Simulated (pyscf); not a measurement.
Structures and frequencies: ωB97X-D3(BJ)/def2-SVP in PySCF.

Problem. For the elementary gas-phase step H₂N–SiH•–Cl + hydrogen (H₂) -> •H₂Si–Cl + ammonia (NH₃) (doublet surface; N–Si, H–H broken, H–Si, H–N formed), what barrier and reaction energy does ωB97M-D3(BJ)/def2-TZVP give, measured from the separated reactants?

Solution. ΔE‡ = 38.9 kcal/mol, ΔE = +9.3 kcal/mol. Zero-point energy shifts the barrier by +2.5 kcal/mol. It is a four-centre exchange, with an imaginary mode of 1590i cm⁻¹. At the saddle there is also a short H–Si contact that neither side keeps. The same reactants have a lower exit, to H₂N–SiH₂–Cl + H• (barrier +15.1 kcal/mol at ωB97M-D3(BJ)/def2-TZVP, against +38.9 kcal/mol here). One saddle was located; it need not be the lowest between these sides.
